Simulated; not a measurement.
We consider Al₂CdS₄ (I-4, No. 82), described by PBEsol (plane waves, PAW).

Settings: plane-wave cutoff 520 eV, 10×10×10 k mesh, Fermi–Dirac smearing 0.01 eV, scalar-relativistic PAW data made under PBE.

Cell (relaxed at this level):

```
CELL_PARAMETERS angstrom
     -2.76061     2.76061     5.07659
      2.76061    -2.76061     5.07659
      2.76061     2.76061    -5.07659
ATOMIC_POSITIONS crystal
  Al 0.50000 0.50000 0.00000
  Al 0.25000 0.75000 0.50000
  Cd 0.00000 0.00000 0.00000
  S  0.40418 0.86395 0.99605
  S  0.86790 0.40814 0.00395
  S  0.13605 0.13210 0.54023
  S  0.59186 0.59582 0.45977
```

**Question.** Predict the bulk modulus B0, band gap, smallest direct gap on the k points sampled and pressure derivative B′ of the bulk modulus.

**Answer.** 
- bulk modulus B0 = 40.7 GPa
- band gap = 2.82 eV
- smallest direct gap on the k points sampled = 2.87 eV
- pressure derivative B′ of the bulk modulus = 3.9

Note: the bulk modulus comes from volumes at which shape and atoms were relaxed.

Spin–orbit coupling is not included.

Computing time: roughly 30 core-minutes.
